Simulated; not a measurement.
Input:

Input:
```yaml
crystal:
  periodic: [false, false, false]
  atoms:
    - {symbol: C, position_ang: [-0.01039700, 0.04948473, 0.04581695]}
    - {symbol: C, position_ang: [0.04562202, 0.74152005, 1.29268063]}
    - {symbol: C, position_ang: [-0.01671205, -0.74121037, 1.32473380]}
    - {symbol: C, position_ang: [0.71188699, 0.03234486, -1.25579947]}
    - {symbol: C, position_ang: [-0.80282912, 0.06363022, -1.21668527]}
    - {symbol: H, position_ang: [0.72740551, 1.45715498, 1.72579549]}
    - {symbol: H, position_ang: [-0.95012484, -1.21444087, 1.61781362]}
    - {symbol: H, position_ang: [0.87066798, -1.30201312, 1.60781105]}
    - {symbol: H, position_ang: [1.18804037, -0.89298083, -1.55656501]}
    - {symbol: H, position_ang: [1.23209161, 0.93132286, -1.56122286]}
    - {symbol: H, position_ang: [-1.33361655, -0.83962603, -1.48896764]}
    - {symbol: H, position_ang: [-1.29988894, 0.98596608, -1.48914431]}
basis:
  gaussian:
    orbitals: def2-TZVPD
hamiltonian:
  xc: {name: B3LYP}
magnetization: {spin_polarized: true, initial_magnetization: 1}
output: {forces: true}
```

Q: Which total energy does the run end on?

A: -194.66791 Eh (B3LYP/def2-TZVPD). The basis has 248 functions.

It need not be the lowest isomer of its formula.
